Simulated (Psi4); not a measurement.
**Two attempts at HS (SMILES [SH])**

Aim: energy and forces of HS at UMP2/cc-pwCVTZ (density fitting, density fitting for correlation).

The calculation is run with Psi4 1.11.

7 further runs of the same task are left out: 5 that didn't finish, 2 set aside as unsound or not needed.

## Step 1: The system as given

HS: 2 atoms, total charge 0, spin state doublet. SMILES: `[SH]`. Geometry: relaxed at GFN2-xTB.

Bond lengths: S1–H2 1.330 Å.

## Step 2: The input as first written

input.dat reads:

```
memory 1.6 GB

molecule mol {
  1 2
  S      0.568010    -0.185670     0.292090
  H     -0.568010     0.185670    -0.292090
  no_reorient
  no_com
}

set basis cc-pwCVTZ
set reference uhf
set scf_type df
set freeze_core true
set mp2_type df

gradient('mp2')
```

Command:

```sh
$ psi4 -n 1 input.dat output.dat
```

output.dat:

```text
Psi4 1.11 release

qcelemental.exceptions.ValidationError: Inconsistent or unspecified chg/mult: sys chg: None, frag chg: [1.0], sys mult: None, frag mult: [2]

Printing out the relevant lines from the Psithon --> Python processed input file:
    from psi4.driver.wrapper_database import database, db, DB_RGT, DB_RXN
    from psi4.driver.wrapper_autofrag import auto_fragments
    psi4_io = core.IOManager.shared_object()
    core.set_memory_bytes(1600000000)

--> mol = geometry("""
      1 2
      S      0.568010    -0.185670     0.292090
      H     -0.568010     0.185670    -0.292090
      no_reorient
      no_com

!----------------------------------------------------------------------------------!
!                                                                                  !
!  Inconsistent or unspecified chg/mult: sys chg: None, frag chg: [1.0], sys mult: !
!     None, frag mult: [2]                                                         !
!                                                                                  !
!----------------------------------------------------------------------------------!

    Psi4 run time: 0:00:00.00
```

Wall time 1.1 s (1 thread of Intel Xeon Platinum 8259CL at 2.50GHz (Skylake/Cascade Lake), shared host); peak memory 0.13 GiB.

## Step 3: Diagnosis

The input was rejected.

The telling line is `qcelemental.exceptions.ValidationError: Inconsistent or unspecified chg/mult: sys chg: None, frag chg: [1.0], sys mult: None, frag mult: [2]`. The fault: charge and multiplicity as typed don't fit the electron count or the species meant. To mend it: charge 0 in place of 1. That is the species meant; for the charge typed, the multiplicity would have to change.

## Step 4: Try two

calc.inp reads:

```
memory 1600 MB

molecule {
  0 2
  S      0.568010    -0.185670     0.292090
  H     -0.568010     0.185670    -0.292090
  units angstrom
  no_reorient
  no_com
}

set {
  basis       cc-pwCVTZ
  reference   uhf
  scf_type    df
  freeze_core true
  mp2_type    df
}

E, wfn = gradient("mp2", return_wfn=True)
print_variables()
```

Command:

```sh
$ psi4 -i calc.inp -o calc.out -n 1
```

calc.out:

```text
[...]
  Running in c1 symmetry.
[...]
  Nuclear repulsion =    6.364600578970912
[...]
  Multiplicity = 2
[...]
  Nalpha       = 9
  Nbeta        = 8
[...]
    Number of basis functions: 73
[...]
   @DF-UHF iter   1:  -398.08555210453119   -4.32312e-01   3.29670e-03 ADIIS/DIIS
[...]
   @DF-UHF iter  16:  -398.10654388856818   -1.08002e-12   5.17345e-11 DIIS
[...]
   @S^2 Observed:                7.638456601E-01
[...]
    Orbital Energies [Eh]
    ---------------------
    Alpha Occupied:
       1A    -91.986550     2A     -8.987803     3A     -6.683744
       4A     -6.665099     5A     -6.663765     6A     -0.988293
       7A     -0.552928     8A     -0.469731     9A     -0.400466
    Alpha Virtual:
      10A      0.135575    11A      0.294143    12A      0.397237
      13A      0.424410    14A      0.429195    15A      0.446562
      16A      0.482334    17A      0.488510    18A      0.491287
      19A      0.563748    20A      0.813295    21A      1.018040
      22A      1.037371    23A      1.350270    24A      1.690669
      25A      1.715739    26A      1.716705    27A      1.725905
[...]
  @DF-UHF Final Energy:  -398.10654388856818
   => Energetics <=
    Nuclear Repulsion Energy =              6.3646005789709124
    One-Electron Energy =                -562.8199601478802379
    Two-Electron Energy =                 158.3488156803411471
    Total Energy =                       -398.1065438885681829
  UHF NO Occupations:
  HONO-2 :    7  A 1.9996302
  HONO-1 :    8  A 1.9937475
[...]
 Multipole Moments:
 ------------------------------------------------------------------------------------
     Multipole            Electronic (a.u.)      Nuclear  (a.u.)        Total (a.u.)
 ------------------------------------------------------------------------------------
 L = 1.  Multiply by 2.5417464519 to convert [e a0] to [Debye]
 Dipole X            :        -16.4017315           16.1007500           -0.3009814
 Dipole Y            :          5.3613660           -5.2629817            0.0983842
 Dipole Z            :         -8.4343264            8.2795516           -0.1547748
 Magnitude           :                                                    0.3524550
[...]
	Warning: cc_lambda option is changed to TRUE
	For this residual convergence, default PCG convergence is:     1.00e-07
[...]
	DF-SCS-MP2 Total Energy (a.u.)     :  -398.26324772897476
	DF-SOS-MP2 Total Energy (a.u.)     :  -398.26470761998883
	DF-SCS(N)-MP2 Total Energy (a.u.)  :  -398.16307447185233
[...]
	DF-MP2 Total Energy (a.u.)         :  -398.26032794694657
[...]
```

It took 4.8 s on 1 thread of Intel Xeon Platinum 8259CL at 2.50GHz (Skylake/Cascade Lake), shared host; peak memory 0.69 GiB.

## Step 5: What came out

Level: UMP2/cc-pwCVTZ (density fitting, density fitting for correlation).

| quantity | value |
| --- | --- |
| total energy | -398.26033 Eh |
| HOMO energy (Hartree–Fock orbitals) (highest over α and β) | -10.33 eV |
| LUMO energy (Hartree–Fock orbitals) (lowest over α and β) | 0.25 eV |
| correlation energy (5 core orbitals frozen) | -153.8 mEh |
| ⟨S²⟩ of the reference determinant | 0.764 |
| largest force on an atom | 0.129 eV/Å |
